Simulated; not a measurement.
fcc Ca, treated with HSE06 (plane waves, PAW).

A relaxed, unreconstructed slab of the (111) face has 6 atoms, two equal faces of 13.424 Å² each and an energy of -10904.9821 eV. A bulk cell of 3 atoms with the same orientation and in-plane k mesh has -5452.8875 eV. Energies are extrapolated to zero smearing.

Numerical settings: plane-wave cutoff 500 eV, 12×12×1 k mesh (along the axes of the cell as run), Fermi–Dirac smearing 0.1 eV, scalar-relativistic PAW data made under PBE.

Worked out: γ = (E_slab − N E_bulk per atom)/2A = [-10904.9821 − 6 × (-5452.8875/3)]/(2 × 13.424) = 0.0295 eV/Å². With 16.022 J/m² per eV/Å² this is 0.47 J/m², or 0.40 eV per surface cell and face.

Note: exact exchange on metals is sensitive to the k mesh and can open a false gap; the run warned that its exchange threshold was loose for the stress.
